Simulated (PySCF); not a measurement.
Structure with atom numbers: `[CH3:1][C:2]#[C:3][C:4](=[O:5])[Cl:6]` (H(Xn): hydrogen on atom n).

GIAO PBE0/pcSseg-1 shifts (PySCF, gas phase, non-relativistic, equivalent atoms averaged), each against references optimised in the same way as the molecule (TMS, H2O, HCl).

On the GFN2-xTB geometry: C4 157.5, C2 106.3, C3 79.9, C1 5.3, O5 593.5, Cl6 550, H(C1) 2.34 ppm.

Q: What changes on the PBE0-D3(BJ)/def2-SVP geometry?

A: 
```csv
atoms,δ (ppm),change
C4,156.0,-1.5
C2,100.1,-6.2
C3,79.9,+0.0
C1,5.0,-0.3
O5,600.8,+7.3
Cl6,527,-23
H(C1),2.17,-0.17
```

Part of each change is the reference's own: σ(TMS, C) goes from 186.9 to 184.4 ppm, σ(H2O, O) goes from 336.1 to 334.6 ppm, σ(HCl, Cl) goes from 949.8 to 943.3 ppm, σ(TMS, H) goes from 31.72 to 31.27 ppm.

Bonds between heavy atoms that differ most (equivalent bonds averaged): C3–C4 1.411 → 1.432 Å, C1–C2 1.436 → 1.447 Å, C2–C3 1.206 → 1.214 Å, C4–Cl6 1.789 → 1.782 Å. Mean change of bonds to hydrogen: C–H +0.011 Å.

Cost: two timed runs behind this (PBE0/pcSseg-1 NMR shielding; inputs of 9 atoms) took 12 s of wall time each, on one thread of Arm Neoverse V1 or Arm Neoverse V2. The hosts were shared with other jobs.
